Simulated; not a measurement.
Molecule: CN, net charge 0, doublet state. SMILES: [C][N]
Coordinates optimised at B3LYP-D3(BJ)/def2-TZVP:
```
C
N 1 1.1622
```
Charge 0, spin multiplicity 2.

Atomisation energy built up term by term with the program (kcal/mol; UHF references for open shells; valence terms freeze the core; atomic spin-orbit terms are left out). Basis-set limits of correlation are two-point, X^-3; Hartree-Fock from the larger set (for Q and 5 zeta extrapolated as (X+1)exp(-9√X)).

The UHF reference is spin-contaminated (<S^2> 0.37 over the pure value in the largest basis). The T1 diagnostic of CCSD in the largest basis is 0.086, which is high, so the coupled-cluster rows are less sure than usual.

| term | basis | kcal/mol |
|---|---|---|
| Hartree-Fock | CBS(cc-pVQZ,cc-pV5Z) | [?] |
| CCSD correlation | CBS(cc-pVQZ,cc-pV5Z) | [?] |
| (T) | CBS(cc-pVQZ,cc-pV5Z) | 9.54 |
| CCSDT - CCSD(T) | cc-pVDZ | 1.24 |
| (Q) | cc-pVDZ | 1.19 |
| core correlation | cc-pwCVTZ | 1.16 |
| scalar relativity (X2C) | cc-pVTZ-DK against cc-pVTZ | -0.15 |
| sum: De |  | [?] |

Q: What belongs in the gaps?

A: 
- Hartree-Fock, kcal/mol: 90.87
- CCSD correlation, kcal/mol: 77.67
- sum: De, kcal/mol: 181.5
